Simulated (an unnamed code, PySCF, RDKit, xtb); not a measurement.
**Si2H5S: from the formula to a structure**

Only the formula Si2H5S is given (odd number of electrons). Aim: find the structure of lowest free energy at 298.15 K, then its properties.

The funnel: GFN2-xTB relaxations, single points with a density functional, relaxations at r2SCAN-D4/def2-SVP, harmonic vibrations, and a last energy at a higher level. All values are calculated.

6 further runs of the same task are left out: 6 set aside as unsound or not needed.

### 1 Possible bonding patterns

All bonding patterns within simple valence rules are listed by program: one Lewis structure each, at most two rings and one unusual centre or charged pair. O–O, O–halogen and N–halogen bonds and N–N–N chains are not drawn. That gives 10 candidates.

```csv
label,SMILES,spin
c026,[SiH2]=[SiH][SH2],doublet
c037,[SiH3][SiH2][S],doublet
c364,[SiH2]S[SiH3],doublet
c384,[SiH]=[SH][SiH3],doublet
c469,[SiH2][SiH2]S,doublet
c548,[SiH3][SiH]S,doublet
c552,[SiH2]1[SiH2][SH]1,doublet
c692,[SiH2][SH]=[SiH2],doublet
c791,[SiH][SiH2][SH2],doublet
c833,[SiH3][Si][SH2],doublet
```

Candidates are built by distance geometry, with a force field where one applies, in up to four conformers (letters a to d). 15 starts with atoms placed at random are added, to find patterns that the rules miss.

### 2 Cheap relaxation of all starts

All 35 starts are relaxed the same way. One of them, c053 (atoms placed at random), in full:

File start.xyz:

```xyz
8
c053
S      0.513800    -1.334860     0.204500
Si    -0.472590     0.465250    -1.148570
Si    -0.130560     1.157260     1.896140
H     -0.554750     1.805580    -1.062170
H      0.821230     1.352630     0.944700
H      0.431380    -0.241930    -0.705980
H     -0.788710     1.131570     0.147990
H      0.516090    -0.181340    -1.846530
```

Command:

```sh
$ xtb start.xyz --gfn 2 --opt --uhf 1
```

The log of the run (excerpt; [...] marks lines left out):

```text
* xtb version 6.7.1
[...]
          :  # basis functions                  35          :
[...]
          :  # electrons                        19          :
[...]
          :  Hamiltonian                  GFN2-xTB          :
[...]
          :  net charge                          0          :
          :  unpaired electrons                  1          :
[...]
   *** convergence criteria satisfied after 20 iterations ***
[...]
   *** GEOMETRY OPTIMIZATION CONVERGED AFTER 73 ITERATIONS ***
[...]
   *** convergence criteria satisfied after 3 iterations ***
[...]
         ::                     SUMMARY                     ::
         :::::::::::::::::::::::::::::::::::::::::::::::::::::
         :: total energy              -9.214514237104 Eh    ::
         :: gradient norm              0.001155125100 Eh/a0 ::
         :: HOMO-LUMO gap              2.460472264743 eV    ::
         ::.................................................::
         :: SCC energy                -9.275252092973 Eh    ::
         :: -> isotropic ES            0.022609444712 Eh    ::
         :: -> anisotropic ES         -0.000913388824 Eh    ::
         :: -> anisotropic XC          0.002403728337 Eh    ::
         :: -> dispersion             -0.005672715630 Eh    ::
         :: repulsion energy           0.060737855868 Eh    ::
         :: add. restraining           0.000000000000 Eh    ::
         :: total charge              -0.000000000000 e     ::
         :::::::::::::::::::::::::::::::::::::::::::::::::::::
[...]
        10        1.0000           -0.3070692              -8.3558 (HOMO)
        11                         -0.2166485              -5.8953 (LUMO)
[...]
          | TOTAL ENERGY               -9.214514237104 Eh   |
          | GRADIENT NORM               0.001155125100 Eh/α |
          | HOMO-LUMO GAP               2.460472264743 eV   |
           -------------------------------------------------
[...]
```

### 3 What the search left

35 of the 35 relaxations converged; 7 ended on a minimum already found. 28 distinct structures remain, the lowest 22 here:

```csv
label,start,SMILES after,spin,energy (kcal/mol),note
c364a,drawn and random,[SiH2]S[SiH3],doublet,0.0,
c937,random,[SiH2]S[SiH3],doublet,0.5,
c044,random,[SiH2]S[SiH3],doublet,0.8,
c188,random,[SiH2]S[SiH3],doublet,1.0,
c037a,drawn,[SiH3][SiH2][S],doublet,7.2,
c687,random,[SiH3][SiH]S,doublet,19.7,
c548b,drawn and random,[SiH3][SiH]S,doublet,20.1,
c392,random,[SiH2][SiH2]S,doublet,20.2,
c548a,drawn,[SiH3][SiH]S,doublet,20.6,
c053,random,[SiH3][SiH]S,doublet,21.0,
c514,random,[SiH4].[SiH][S],doublet,21.6,fell apart
c469b,drawn,[SiH2][SiH2]S,doublet,21.7,
c116,random,[SiH4].[SiH][S],doublet,21.7,fell apart
c552a,drawn,[SiH2]1[SiH2][SH]1,doublet,30.7,
c093,random and drawn,[SiH]1[SiH3][SH]1 ‡,doublet,41.2,
c384a,drawn,[SiH]1[SiH3][SH]1 ‡,doublet,41.9,bonds changed
c692b,drawn,[SiH2][SH][SiH2] ‡,doublet,55.0,
c692a,drawn,[SiH2][SH][SiH2] ‡,doublet,55.4,
c803,random,[SiH2][SH][SiH2] ‡,doublet,56.2,
c626,random,S.[SiH][SiH2],doublet,63.4,fell apart
c382,random,S.[SiH][SiH2],doublet,63.4,fell apart
c026a,drawn,S.[SiH][SiH2],doublet,64.0,fell apart
```

‡ marks the bonded skeleton alone, with all bonds drawn single: no Lewis structure was assigned that passes a check against the bond lengths.

GFN2-xTB has no spin polarisation, so it can't rank spin states and is rough for open shells.

### 4 Single points on the low minima

A choice of the minima (the low ones first, few conformers of a pattern, up to a cap) and the lowest that fell apart get a single point at r2SCAN-D4/def2-SVP on the tight-binding geometry, and one at HF/STO-3G for comparison. Within 25 kcal/mol but not screened, among others: c044, c188, c548a, c053. The first, c364a:

File input.yaml:

```yaml
crystal:
  periodic: [false, false, false]
  atoms:
    - {symbol: S, position_ang: [0.416031, 0.666095, 0.594214]}
    - {symbol: Si, position_ang: [-1.658627, 1.046424, 1.021604]}
    - {symbol: Si, position_ang: [0.397210, 0.123258, -1.479873]}
    - {symbol: H, position_ang: [-1.683511, 1.335441, 2.443741]}
    - {symbol: H, position_ang: [-2.137994, 2.124394, 0.167795]}
    - {symbol: H, position_ang: [-0.145041, 1.244241, -2.238984]}
    - {symbol: H, position_ang: [-0.452938, -1.051090, -1.624977]}
    - {symbol: H, position_ang: [1.794411, -0.128800, -1.779258]}
basis:
  gaussian:
    orbitals: def2-SVP
magnetization:
  spin_polarized: true
  initial_magnetization: 1
hamiltonian:
  xc: r2scan
  dispersion: d4
output:
  orbitals: {seedname: orbitals}
scf:
  lower_state_search: off
```

Command:

```sh
$ dft run input.yaml --threads 1 --pin off --max-ram 2610MiB --events-out events.jsonl --progress --plain --runs-dir runs
```

The log of the run (excerpt; [...] marks lines left out):

```text
Warning: RAYON_NUM_THREADS=1 ignored (pool sized by the plan → 1); use --threads N
Functional definition: r2SCAN
  name "r2SCAN"
[...]
887 factors; their error is unknown
[...]
mean field -26661.18735438 eV, -979.7805636716 hartree, gradient 9.9e-6 eV, S^2 0.753220; 0 other end points of the search recorded, 0 dependent functions left out
reference -26661.18736562 eV, -979.7805640847 hartree; 25, 24 occupied and 54, 55 virtual orbitals, 887 factors
Total energy: -26661.23415520 eV, -979.7822835700 hartree
Checks for a lower state left out: stability, starts, cluster_reference, orbital_swaps, neighbouring_geometries, increment
```

It took 2 s on 1 thread of Intel Xeon 6975P-C (Granite Rapids), shared host.

Relative energies in kcal/mol, each column from its lowest structure that stays in one piece:

```csv
label,SMILES,spin,GFN2-xTB,HF/STO-3G,r2SCAN-D4/def2-SVP
c364a,[SiH2]S[SiH3],doublet,0.0,6.1,0.0
c937,[SiH2]S[SiH3],doublet,0.5,7.5,1.6
c037a,[SiH3][SiH2][S],doublet,7.2,0.0,10.0
c548b,[SiH3][SiH]S,doublet,20.1,14.9,10.1
c687,[SiH3][SiH]S,doublet,19.7,15.1,10.1
c469b,[SiH2][SiH2]S,doublet,21.7,18.7,11.3
c392,[SiH2][SiH2]S,doublet,20.2,21.4,13.2
c514,[SiH4].[SiH][S],doublet,21.6,63.0,33.0
```

### 5 Patterns that tight binding lost

Some ordinary bonding patterns rearranged or fell apart under GFN2-xTB. Their starts are relaxed at r2SCAN-D4/def2-SVP instead (label ending in r). The first, c026ar:

File input.yaml:

```yaml
crystal:
  periodic: [false, false, false]
  atoms:
    - {symbol: S, position_ang: [-0.888637, 0.372612, -2.188283]}
    - {symbol: Si, position_ang: [-0.987103, 1.021766, 1.422525]}
    - {symbol: Si, position_ang: [0.207889, 0.869448, -0.452138]}
    - {symbol: H, position_ang: [-0.272243, 1.220632, 2.739535]}
    - {symbol: H, position_ang: [-2.310680, 1.678141, 1.349189]}
    - {symbol: H, position_ang: [1.467087, 0.111920, -0.330348]}
    - {symbol: H, position_ang: [-0.120038, 1.006688, -3.072005]}
    - {symbol: H, position_ang: [-0.507746, -0.893652, -2.350368]}
basis:
  gaussian:
    orbitals: def2-SVP
magnetization:
  spin_polarized: true
  initial_magnetization: 1
hamiltonian:
  xc: {name: r2SCAN}
  dispersion: d4
relax:
  f_tol: 0.01
output: {orbitals: {seedname: orbitals}}
```

Command:

```sh
$ dft run input.yaml --threads 1 --pin off --max-ram 2610MiB --events-out events.jsonl --progress --plain --runs-dir runs
```

The log of the run (excerpt; [...] marks lines left out):

```text
Warning: RAYON_NUM_THREADS=1 ignored (pool sized by the plan → 1); use --threads N
[...]
Functional definition: r2SCAN
  name "r2SCAN"
[...]
887 factors; their error is unknown
[...]
mean field -26657.59084788 eV, -979.6483944957 hartree, gradient 2.8e-5 eV, S^2 0.766046; 2 other end points of the search recorded, 0 dependent functions left out
[...]
reference -26657.59085921 eV, -979.6483949120 hartree; 25, 24 occupied and 54, 55 virtual orbitals, 887 factors
[...]
Atom 3 at    -0.376745     0.677413     2.535298 Å, force    -0.004231    -0.000701    -0.007943 eV/Å
Atom 4 at    -2.200052     1.837493     1.468880 Å, force     0.001985    -0.002950    -0.001180 eV/Å
Atom 5 at     1.370767     0.323059    -0.286470 Å, force    -0.002647     0.000682    -0.000664 eV/Å
Atom 6 at    -0.036510     0.537474    -3.234667 Å, force     0.002639     0.000334    -0.003374 eV/Å
Atom 7 at    -0.697165    -0.869087    -2.025243 Å, force     0.001381     0.004408    -0.000741 eV/Å
Dipole moment:    -0.004834    -0.492656    -0.835874 e Å
```

It took 55 s on 1 thread of Intel Xeon 6975P-C (Granite Rapids), shared host.

Energies at r2SCAN-D4/def2-SVP after that relaxation, from the lowest structure of the screen (which was not relaxed at this level):

```csv
label,SMILES,spin,energy (kcal/mol)
c026ar,[SiH2][SiH][SH2] ‡,doublet,53.0
c384ar,[SiH][SH][SiH3] ‡,doublet,38.8
```

‡ marks the bonded skeleton alone, with all bonds drawn single: no Lewis structure was assigned that passes a check against the bond lengths.

### 6 Relaxing the best candidates

6 candidates are relaxed at r2SCAN-D4/def2-SVP (chosen among the lowest in one piece). The first, c364a:

File input.yaml:

```yaml
crystal:
  periodic: [false, false, false]
  atoms:
    - symbol: S
      position_ang: [0.416031, 0.666095, 0.594214]
    - symbol: Si
      position_ang: [-1.658627, 1.046424, 1.021604]
    - symbol: Si
      position_ang: [0.397210, 0.123258, -1.479873]
    - symbol: H
      position_ang: [-1.683511, 1.335441, 2.443741]
    - symbol: H
      position_ang: [-2.137994, 2.124394, 0.167795]
    - symbol: H
      position_ang: [-0.145041, 1.244241, -2.238984]
    - symbol: H
      position_ang: [-0.452938, -1.051090, -1.624977]
    - symbol: H
      position_ang: [1.794411, -0.128800, -1.779258]
basis:
  gaussian: {orbitals: def2-SVP}
magnetization: {spin_polarized: true, initial_magnetization: 1}
hamiltonian: {xc: {name: r2SCAN}, dispersion: d4}
relax: {f_tol: 0.003}
```

Command:

```sh
$ dft run input.yaml --threads 1 --pin off --max-ram 2610MiB --events-out events.jsonl --progress --plain --runs-dir runs
```

The log of the run (excerpt; [...] marks lines left out):

```text
Warning: RAYON_NUM_THREADS=1 ignored (pool sized by the plan → 1); use --threads N
[...]
Functional definition: r2SCAN
  name "r2SCAN"
[...]
887 factors; their error is unknown
[...]
mean field -26661.18735438 eV, -979.7805636716 hartree, gradient 3.0e-5 eV, S^2 0.753220; 0 other end points of the search recorded, 0 dependent functions left out
[...]
reference -26661.18736562 eV, -979.7805640847 hartree; 25, 24 occupied and 54, 55 virtual orbitals, 887 factors
[...]
Atom 3 at    -1.707007     1.489629     2.453510 Å, force    -0.000170    -0.000687    -0.001316 eV/Å
Atom 4 at    -2.142583     2.034190     0.091418 Å, force    -0.000112    -0.000920     0.000294 eV/Å
Atom 5 at    -0.170878     1.300811    -2.189777 Å, force     0.000634    -0.000863     0.000372 eV/Å
Atom 6 at    -0.455454    -1.063354    -1.707857 Å, force     0.000186     0.000771     0.000100 eV/Å
Atom 7 at     1.791395    -0.113594    -1.838287 Å, force    -0.000269    -0.000170     0.000248 eV/Å
Dipole moment:    -0.129518    -0.003830    -0.180602 e Å
```

It took 47 s on 1 thread of Intel Xeon 6975P-C (Granite Rapids), shared host.

Energy change by step (eV): 0.0000, -0.0966, -0.1104, -0.1111, -0.1116, -0.1129, -0.1135, -0.1136, -0.1136, -0.1136.

After the run. Bond lengths: S1–Si2 2.150 Å, S1–Si3 2.160 Å, Si2–H4 1.494 Å, Si2–H5 1.500 Å, Si3–H6 1.493 Å, Si3–H7 1.492 Å, Si3–H8 1.488 Å. Angles: Si2–S1–Si3 99.9°, S1–Si2–H4 106.2°, S1–Si2–H5 111.4°, S1–Si3–H6 110.7°, S1–Si3–H7 111.2°, S1–Si3–H8 105.7°, H4–Si2–H5 110.7°, H6–Si3–H7 109.0°, H6–Si3–H8 110.2°, H7–Si3–H8 110.1°.

### 7 After refinement

```csv
label,spin,r2SCAN-D4/def2-SVP (kcal/mol),"r2SCAN-D4/def2-SVP, relaxed (kcal/mol)",time,note
c364a,doublet,0.0,0.0,47 s,
c937,doublet,1.6,0.0,94 s,same minimum as c364a
c687,doublet,10.1,9.4,49 s,same minimum as c548b
c548b,doublet,10.1,9.4,63 s,
c037a,doublet,10.0,10.5,31 s,
c469b,doublet,11.3,10.8,39 s,
```

c364a: Bond lengths: S1–Si2 2.150 Å, S1–Si3 2.160 Å, Si2–H4 1.494 Å, Si2–H5 1.500 Å, Si3–H6 1.493 Å, Si3–H7 1.492 Å, Si3–H8 1.488 Å. Angles: Si2–S1–Si3 99.9°, S1–Si2–H4 106.2°, S1–Si2–H5 111.4°, S1–Si3–H6 110.7°, S1–Si3–H7 111.2°, S1–Si3–H8 105.7°, H4–Si2–H5 110.7°, H6–Si3–H7 109.0°, H6–Si3–H8 110.2°, H7–Si3–H8 110.1°.

c937: Bond lengths: S1–Si2 2.150 Å, S1–Si3 2.160 Å, Si2–H4 1.494 Å, Si3–H5 1.488 Å, Si2–H6 1.500 Å, Si3–H7 1.492 Å, Si3–H8 1.492 Å. Angles: Si2–S1–Si3 99.9°, S1–Si2–H4 106.2°, S1–Si2–H6 111.4°, S1–Si3–H5 105.6°, S1–Si3–H7 110.7°, S1–Si3–H8 111.2°, H4–Si2–H6 110.7°, H5–Si3–H7 110.2°, H5–Si3–H8 110.1°, H7–Si3–H8 109.0°.

c687: Bond lengths: S1–Si3 2.159 Å, Si2–Si3 2.340 Å, Si2–H4 1.494 Å, Si2–H5 1.497 Å, Si3–H6 1.502 Å, S1–H7 1.353 Å, Si2–H8 1.494 Å. Angles: S1–Si3–Si2 107.2°, S1–Si3–H6 109.9°, Si2–Si3–H6 113.1°, Si3–S1–H7 95.4°, Si3–Si2–H4 108.6°, Si3–Si2–H5 112.5°, Si3–Si2–H8 108.8°, H4–Si2–H5 108.9°, H4–Si2–H8 109.1°, H5–Si2–H8 108.9°.

c548b: Bond lengths: S1–Si3 2.159 Å, Si2–Si3 2.339 Å, Si2–H4 1.494 Å, Si2–H5 1.497 Å, Si2–H6 1.494 Å, Si3–H7 1.502 Å, S1–H8 1.353 Å. Angles: S1–Si3–Si2 107.2°, S1–Si3–H7 109.9°, Si2–Si3–H7 113.1°, Si3–S1–H8 95.4°, Si3–Si2–H4 108.6°, Si3–Si2–H5 112.5°, Si3–Si2–H6 108.8°, H4–Si2–H5 108.9°, H4–Si2–H6 109.1°, H5–Si2–H6 108.9°.

### 8 Harmonic analysis of the finalists

The lowest few in one piece go on as finalists (c469b drops out). Harmonic vibrations at r2SCAN-D4/def2-SVP test each finalist and give the zero-point energy and the thermal terms. The first, c364a:

File input.yaml:

```yaml
crystal:
  periodic: [false, false, false]
  atoms:
    - {symbol: S, position_ang: [0.454110, 0.573037, 0.682716]}
    - {symbol: Si, position_ang: [-1.622075, 0.999353, 1.044573]}
    - {symbol: Si, position_ang: [0.382033, 0.139892, -1.432033]}
    - {symbol: H, position_ang: [-1.707007, 1.489629, 2.453510]}
    - {symbol: H, position_ang: [-2.142583, 2.034190, 0.091418]}
    - {symbol: H, position_ang: [-0.170878, 1.300811, -2.189777]}
    - {symbol: H, position_ang: [-0.455454, -1.063354, -1.707857]}
    - {symbol: H, position_ang: [1.791395, -0.113594, -1.838287]}
basis:
  gaussian: {orbitals: def2-SVP}
magnetization: {spin_polarized: true, initial_magnetization: 1}
scf: {lower_state_search: off}
phonons: {}
hamiltonian: {xc: {name: r2SCAN}, dispersion: d4}
```

Command:

```sh
$ dft run input.yaml --threads 1 --pin off --max-ram 2610MiB --events-out events.jsonl --progress --plain --runs-dir runs
```

The log of the run (excerpt; [...] marks lines left out):

```text
Warning: RAYON_NUM_THREADS=1 ignored (pool sized by the plan → 1); use --threads N
Functional definition: r2SCAN
  name "r2SCAN"
[...]
887 factors; their error is unknown
[...]
mean field -26661.30085137 eV, -979.7847346092 hartree, gradient 4.5e-6 eV, S^2 0.753134; 0 other end points of the search recorded, 0 dependent functions left out
[...]
reference -26661.30086267 eV, -979.7847350244 hartree; 25, 24 occupied and 54, 55 virtual orbitals, 887 factors
[...]
Atom 6 at    -0.455454    -1.063354    -1.707857 Å, force     0.000207     0.000780     0.000102 eV/Å
Atom 7 at     1.791395    -0.113594    -1.838287 Å, force    -0.000262    -0.000180     0.000247 eV/Å
Dipole moment:    -0.129517    -0.003835    -0.180603 e Å
Vibrations: 64.69 124.05 132.02 480.16 517.45 601.07 623.78 657.62 681.42 888.63 921.41 924.17 949.92 2164.69 2219.02 2223.78 2230.84 2255.23 cm⁻¹, zero-point energy 1.156770 eV
Checks for a lower state left out: stability, starts, cluster_reference, orbital_swaps, neighbouring_geometries, increment
```

Run time: 85 s. Hardware: 1 thread of Intel Xeon 6975P-C (Granite Rapids), shared host.

### 9 Zero-point energy and free-energy terms

At 298.15 K and 1 atm, ideal gas, rigid rotor and harmonic oscillator:

```csv
label,SMILES,spin,point group,lowest mode (cm⁻¹),zero-point (kcal/mol),G − E (kcal/mol)
c364a,[SiH2]S[SiH3],doublet,C1,65,26.7,6.7
c548b,[SiH3][SiH]S,doublet,C1,84,26.3,6.4
c037a,[SiH3][SiH2][S],doublet,Cs,97,26.5,7.2
```

Chiral structures get −RT ln 2 for their mirror image.

### 10 Last filter: a higher level

Each finalist gets a single point at CCSD(T)/def2-SVP + MP2/def2-TZVPP - MP2/def2-SVP.

c364a, CCSD(T)/def2-SVP:

File input.yaml:

```yaml
crystal:
  periodic: [false, false, false]
  atoms:
    - symbol: S
      position_ang: [0.454110, 0.573037, 0.682716]
    - symbol: Si
      position_ang: [-1.622075, 0.999353, 1.044573]
    - symbol: Si
      position_ang: [0.382033, 0.139892, -1.432033]
    - symbol: H
      position_ang: [-1.707007, 1.489629, 2.453510]
    - symbol: H
      position_ang: [-2.142583, 2.034190, 0.091418]
    - symbol: H
      position_ang: [-0.170878, 1.300811, -2.189777]
    - symbol: H
      position_ang: [-0.455454, -1.063354, -1.707857]
    - symbol: H
      position_ang: [1.791395, -0.113594, -1.838287]
basis:
  gaussian:
    orbitals: def2-SVP
scf:
  omitted_lower_state_checks: [cluster_reference]
correlation:
  method: ccsd_t
  frozen_orbitals: {Si: 5, S: 5, H: 0}
magnetization:
  spin_polarized: true
  initial_magnetization: 1
```

Command:

```sh
$ dft run input.yaml --threads 1 --pin off --max-ram 2610MiB --events-out events.jsonl --progress --plain --runs-dir runs
```

The log of the run (excerpt; [...] marks lines left out):

```text
Warning: RAYON_NUM_THREADS=1 ignored (pool sized by the plan → 1); use --threads N
Functional definition: HF
  name "HF"
[...]
752 factors; integrals over basis functions are off by at most 1.1e-3 eV
[...]
mean field -26612.82166128 eV, -978.0031572338 hartree, gradient 2.3e-6 eV, S^2 0.754343; 0 other end points of the search recorded, 0 dependent functions left out
15 core orbitals not correlated: weight in the atoms' cores, before any rotation towards them, 1.000 or more for the frozen orbitals, at most 0.000 for the correlated occupied ones
reference -26612.82166128 eV, -978.0031572338 hartree; 10, 9 occupied and 54, 55 virtual orbitals, 752 factors
second order -8.55932528 eV of doubles, -0.00000000 eV of singles
cycle   1  -9.59314294 eV  change    -1.0e0 eV  update   8.2e-2
[...]
cycle  10  -10.02016267 eV  change    1.0e-5 eV  update   2.0e-5
perturbative correction -0.28468449 eV, -0.0104619622 hartree
Total energy: -26623.12650845 eV, -978.3818533821 hartree
Checks for a lower state left out: cluster_reference
```

Run time: 4.8 s. Hardware: 1 thread of Intel Xeon 6975P-C (Granite Rapids), shared host.

### 11 c364a at MP2/def2-TZVPP

File input.yaml:

```yaml
crystal:
  periodic: [false, false, false]
  atoms:
    - {symbol: S, position_ang: [0.454110, 0.573037, 0.682716]}
    - {symbol: Si, position_ang: [-1.622075, 0.999353, 1.044573]}
    - {symbol: Si, position_ang: [0.382033, 0.139892, -1.432033]}
    - {symbol: H, position_ang: [-1.707007, 1.489629, 2.453510]}
    - {symbol: H, position_ang: [-2.142583, 2.034190, 0.091418]}
    - {symbol: H, position_ang: [-0.170878, 1.300811, -2.189777]}
    - {symbol: H, position_ang: [-0.455454, -1.063354, -1.707857]}
    - {symbol: H, position_ang: [1.791395, -0.113594, -1.838287]}
basis:
  gaussian:
    orbitals: def2-TZVPP
total_charge: 0
magnetization:
  spin_polarized: true
  initial_magnetization: 1
correlation:
  method: mp2
  frozen_orbitals: {Si: 5, S: 5, H: 0}
```

Command:

```sh
$ dft run input.yaml --threads 1 --pin off --max-ram 2610MiB --events-out events.jsonl --progress --plain --runs-dir runs
```

The log of the run (excerpt; [...] marks lines left out):

```text
Warning: RAYON_NUM_THREADS=1 ignored (pool sized by the plan → 1); use --threads N
Functional definition: HF
  name "HF"
[...]
1107 factors; integrals over basis functions are off by at most 1.0e-3 eV
[...]
mean field -26622.25837110 eV, -978.3499499229 hartree, gradient 1.3e-6 eV, S^2 0.756619; 0 other end points of the search recorded, 0 dependent functions left out
15 core orbitals not correlated: weight in the atoms' cores, before any rotation towards them, 1.000 or more for the frozen orbitals, at most 0.000 for the correlated occupied ones
reference -26622.25837110 eV, -978.3499499229 hartree; 10, 9 occupied and 171, 172 virtual orbitals, 1107 factors
second order -11.13277523 eV of doubles, -0.00000000 eV of singles
Total energy: -26633.39114632 eV, -978.7590718665 hartree
```

It took 5.1 s on 1 thread of Intel Xeon 6975P-C (Granite Rapids), shared host.

(Continued in part 2 of 2.)
